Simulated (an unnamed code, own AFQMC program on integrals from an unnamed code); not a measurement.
# PF (triplet): AFQMC on the coupled-cluster ladder at distance F1–P2 = 1.771 Å, cc-pVDZ, part 2 of 2

unnamed code, Gaussian basis, and an in-house AFQMC program on its integrals; all values are calculated; cc-pVDZ, frozen cores.

**10. Phaseless AFQMC, CISD trial on UHF**

It reads the integrals that the CCSD(T) run on this determinant wrote.

Launch:

```console
afqmc ham --method phaseless --trial cisd --walkers 60 --populations 1 --least-time 40 --time-step 0.005 --steps-per-block 50 --equilibration-blocks 28 --max-blocks 300 --target-error 0.00042 --factor-cut 1e-05 --start spin_pure --seed 3177 --release-times 0.24,0.51,0.99,1.62,2.4 --release-step 0.03 --release-every 4 --taylor-order 6
```

Output:

```text
orbitals 26  electrons 7 5  factors 169 of 321
reference energy -440.15440677 Eh
CCSD correlation -0.28391140 Eh in 12 cycles, weight of the determinant in the CISD state 0.8979
energy of the start -440.436905 Eh
 block  time / (1/Eh)  mean weight  energy / Eh
     1     0.250  0.9992  -440.436332
     2     0.500  1.0012  -440.447526
     3     0.750  0.9983  -440.440412
     4     1.000  1.0016  -440.445289
     5     1.250  1.0004  -440.452663
     6     1.500  1.0015  -440.441609
     7     1.750  0.9991  -440.443726
     8     2.000  0.9998  -440.448898
     9     2.250  1.0001  -440.447934
    10     2.500  0.9997  -440.438280
    17     4.250  0.9992  -440.443933
    25     6.250  0.9992  -440.441973
    33     8.250  0.9983  -440.442501
    41    10.250  0.9998  -440.443161
    49    12.250  1.0024  -440.445475
    57    14.250  1.0021  -440.443907
    65    16.250  0.9975  -440.448813
    73    18.250  0.9990  -440.452762
    81    20.250  0.9972  -440.443222
    89    22.250  0.9994  -440.450126
    97    24.250  0.9987  -440.437304
   105    26.250  1.0033  -440.444674
   113    28.250  0.9993  -440.451830
   121    30.250  0.9997  -440.446634
   129    32.250  1.0019  -440.444229
   137    34.250  0.9986  -440.444026
   145    36.250  0.9986  -440.446174
   153    38.250  0.9986  -440.442905
   161    40.250  0.9995  -440.451391
   169    42.250  0.9960  -440.445296
   177    44.250  0.9995  -440.443676
   185    46.250  1.0007  -440.444353
   193    48.250  0.9979  -440.443364
   201    50.250  1.0008  -440.434603
   209    52.250  1.0005  -440.439128
   217    54.250  0.9993  -440.439541
   225    56.250  0.9981  -440.443227
   233    58.250  0.9991  -440.439626
   241    60.250  1.0016  -440.451911
   249    62.250  1.0036  -440.454901
   257    64.250  1.0018  -440.441964
   265    66.250  0.9983  -440.438468
   273    68.250  0.9975  -440.438537
   281    70.250  1.0015  -440.436969
   289    72.250  0.9993  -440.438763
   297    74.250  0.9999  -440.437567
   305    76.250  0.9991  -440.439351
   313    78.250  1.0010  -440.449813
   321    80.250  1.0002  -440.446003
blocks merged  error / Eh  count
     1  0.000333  300
     2  0.000380  150
     4  0.000426  75
     8  0.000472  37
    16  0.000569  18
    32  0.000777  9
released: time / (1/Eh)  energy / Eh  error  mean overlap
  0.24  -440.445353  0.000660  1.0073
  0.51  -440.446006  0.000458  1.0047
  0.99  -440.446913  0.000744  1.0114
  1.62  -440.445752  0.001091  1.0248
  2.40  -440.445562  0.000905  1.0498
energy -440.444870 +/- 0.000569 Eh
```

Energy -11985.1155 ± 0.0155 eV. The run doesn't count as converged. Caveats: constraint bias not in the error; halves of the run differ. The error still grows with block length (0.0128 to 0.0211 eV), so the bar may be too small.

**11. Phaseless AFQMC, single-determinant trial on UHF**

It reads the integrals that the CCSD(T) run on this determinant wrote.

Launch:

```console
afqmc ham --method phaseless --trial hf --walkers 120 --populations 1 --least-time 40 --time-step 0.005 --steps-per-block 20 --equilibration-blocks 112 --max-blocks 600 --target-error 0.00126 --factor-cut 1e-05 --start spin_pure --seed 2271 --taylor-order 6
```

Output:

```text
orbitals 26  electrons 7 5  factors 169 of 321
reference energy -440.15440677 Eh
CCSD correlation -0.28391140 Eh in 12 cycles, weight of the determinant in the CISD state 0.8979
energy of the start -440.154953 Eh
 block  time / (1/Eh)  mean weight  energy / Eh
     1     0.100  1.0030  -440.266520
     2     0.200  1.0035  -440.340697
     3     0.300  1.0011  -440.351286
     4     0.400  1.0030  -440.360393
     5     0.500  1.0019  -440.359346
     6     0.600  1.0033  -440.373620
     7     0.700  1.0004  -440.405936
     8     0.800  1.0032  -440.436400
     9     0.900  0.9995  -440.420360
    10     1.000  0.9993  -440.409826
    18     1.800  1.0014  -440.443968
    35     3.500  1.0003  -440.429093
    52     5.200  0.9969  -440.452565
    69     6.900  1.0031  -440.428848
    86     8.600  0.9982  -440.420798
   103    10.300  1.0004  -440.471706
   120    12.000  1.0023  -440.439513
   137    13.700  1.0022  -440.446370
   154    15.400  0.9992  -440.459912
   171    17.100  1.0007  -440.457686
   188    18.800  1.0009  -440.416679
   205    20.500  1.0009  -440.436335
   222    22.200  0.9968  -440.392251
   239    23.900  1.0000  -440.389648
   256    25.600  0.9993  -440.510692
   273    27.300  0.9991  -440.407260
   290    29.000  1.0019  -440.468848
   307    30.700  1.0022  -440.569602
   324    32.400  0.9996  -440.471742
   341    34.100  1.0006  -440.449337
   358    35.800  0.9982  -440.416427
   375    37.500  0.9967  -440.441386
   392    39.200  0.9993  -440.440861
   409    40.900  0.9987  -440.454196
   426    42.600  0.9944  -440.414944
   443    44.300  1.0027  -440.456042
   460    46.000  0.9970  -440.442238
   477    47.700  1.0005  -440.432832
   494    49.400  0.9989  -440.431231
   511    51.100  0.9989  -440.395415
   528    52.800  1.0005  -440.453674
   545    54.500  0.9995  -440.475580
   562    56.200  1.0000  -440.508473
   579    57.900  0.9988  -440.506865
   596    59.600  1.0017  -440.440606
   613    61.300  1.0015  -440.424952
   630    63.000  1.0008  -440.457703
   647    64.700  0.9996  -440.446570
   664    66.400  0.9993  -440.450380
   681    68.100  0.9993  -440.493759
   698    69.800  0.9982  -440.460643
blocks merged  error / Eh  count
     1  0.001119  600
     2  0.001436  300
     4  0.001777  150
     8  0.002039  75
    16  0.002441  37
    32  0.002626  18
    64  0.001782  9
energy -440.444992 +/- 0.002626 Eh
```

Energy -11985.1188 ± 0.0714 eV. Caveats: constraint bias not in the error; error above the target.

**12. Free-projection AFQMC, CISD trial on UHF**

It reads the integrals that the CCSD(T) run on this determinant wrote.

Launch:

```console
afqmc ham --method free --trial cisd --walkers 60 --time-step 0.03 --max-blocks 80 --target-error 0.00042 --factor-cut 1e-05 --seed 9730 --times 0,0.21,0.42,0.81,1.2,1.8,2.4,3 --taylor-order 8
```

Output:

```text
orbitals 26  electrons 7 5  factors 169 of 321
reference energy -440.15440677 Eh
CCSD correlation -0.28391140 Eh in 12 cycles, weight of the determinant in the CISD state 0.8979
repeat  energy at the last time / Eh  error
    10  -440.444463  0.001340
    20  -440.445179  0.001359
    30  -440.447514  0.001492
    40  -440.446785  0.001180
    50  -440.446190  0.000971
    60  -440.446533  0.000859
    70  -440.446455  0.000768
    80  -440.446495  0.000738
time / (1/Eh)  energy / Eh  error  mean overlap
  0.00  -440.438489  0.000305  1.1137
  0.21  -440.442293  0.000316  1.1156
  0.42  -440.443414  0.000315  1.1228
  0.81  -440.444790  0.000356  1.1163
  1.20  -440.445708  0.000359  1.1087
  1.80  -440.445502  0.000449  1.1281
  2.40  -440.446291  0.000548  1.1045
  3.00  -440.446495  0.000738  1.1075
energy -440.446495 +/- 0.000738 Eh
```

Energy -11985.1597 ± 0.0201 eV. Caveats: remainder of the start not in the error; error above the target.

**13. Phaseless AFQMC, CID trial on UHF (settings varied)**

It reads the integrals that the CCSD(T) run on this determinant wrote.

Launch:

```console
afqmc ham --method phaseless --trial cid --walkers 40 --populations 1 --least-time 40 --time-step 0.04 --steps-per-block 50 --equilibration-blocks 5 --max-blocks 30 --target-error 0.00084 --factor-cut 1e-05 --start determinant --seed 6755 --release-times 0.5,1,2 --release-step 0.05 --release-every 1 --taylor-order 6
```

Output:

```text
orbitals 26  electrons 7 5  factors 169 of 321
reference energy -440.15440677 Eh
CCSD correlation -0.28391140 Eh in 12 cycles, weight of the determinant in the CISD state 0.8979
energy of the start -440.438527 Eh
 block  time / (1/Eh)  mean weight  energy / Eh
     1     2.000  0.9635  -440.444372
     2     4.000  1.0064  -440.447665
     3     6.000  1.0051  -440.444131
     4     8.000  1.0039  -440.445098
     5    10.000  1.0134  -440.442621
     6    12.000  0.9818  -440.443068
     7    14.000  1.0125  -440.450776
     8    16.000  1.0087  -440.447375
     9    18.000  1.0151  -440.441370
    10    20.000  0.9625  -440.450330
    11    22.000  1.0135  -440.541608
    12    24.000  1.0183  -440.433379
    13    26.000  0.9823  -440.465854
    14    28.000  1.0120  -440.453201
    15    30.000  0.9872  -440.445989
    16    32.000  0.9924  -440.445213
    17    34.000  0.9927  -440.446934
    18    36.000  1.0053  -440.447525
    19    38.000  1.0141  -440.435919
    20    40.000  0.9903  -440.455948
    21    42.000  1.0118  -440.452982
    22    44.000  0.9983  -440.448641
    23    46.000  1.0249  -440.443450
    24    48.000  1.0320  -440.439572
    25    50.000  0.9700  -440.442733
    26    52.000  0.9719  -440.433730
    27    54.000  1.0191  -440.454635
    28    56.000  1.0040  -440.459154
    29    58.000  1.0077  -440.433930
    30    60.000  0.9929  -440.444893
    31    62.000  1.0138  -440.457466
    32    64.000  1.0522  -440.448550
    33    66.000  0.9911  -440.444859
    34    68.000  1.0006  -440.451468
    35    70.000  0.9940  -440.452494
blocks merged  error / Eh  count
     1  0.003456  30
     2  0.003442  15
released: time / (1/Eh)  energy / Eh  error  mean overlap
  0.50  -440.445430  0.001176  1.0108
  1.00  -440.446223  0.001676  1.0083
  2.00  -440.445745  0.002707  1.0419
energy -440.450461 +/- 0.003456 Eh
```

Energy -11985.2676 ± 0.0941 eV. The run doesn't count as converged. Caveats: constraint bias not in the error; error not settled; error above the target.

**14. AFQMC on the ladder**

On the UHF determinant, counted from CCSDT(Q) (a yardstick, not exact):

| level | energy (eV) | from CCSDT(Q) (kJ/mol) | statistical error (kJ/mol) |
| --- | --- | --- | --- |
| HF | -11977.2116 | +766.1 |  |
| MP2 | -11984.4558 | +67.2 |  |
| CCSD | -11984.9372 | +20.7 |  |
| CCSD(T) | -11985.1092 | +4.1 |  |
| CCSDT(Q) | -11985.1520 | 0.0 |  |
| Phaseless AFQMC, single-determinant trial, step 0.005, 120 walkers | -11985.1188 | +3.2 | 6.9 |
| Free-projection AFQMC, CISD trial, step 0.03, 60 walkers | -11985.1597 | -0.7 | 1.9 |

The functionals' totals stand on their own zeros and serve differences with other points: PBE -11997.283 eV; r2SCAN -12002.259 eV; PBE0 -11997.965 eV; B3LYP -12004.537 eV; wB97M-V -12002.823 eV; B2PLYP -11998.644 eV.

**15. What came out**

This closing draws on all 2 parts.

```
                                                      quantity              value
                                  CCSD(T) on UHF from CCSDT(Q)        +4.1 kJ/mol
Phaseless AFQMC, single-determinant trial on UHF from CCSDT(Q)  +3.2 ± 6.9 kJ/mol
        Free-projection AFQMC, CISD trial on UHF from CCSDT(Q)  -0.7 ± 1.9 kJ/mol
```

Free projection has no constraint; at the last time it gives -0.7 ± 1.9 kJ/mol, and from a start that isn't spin pure other spins can mix in. Error bars are statistical and leave out the constraint, the time step and what remains of the start.
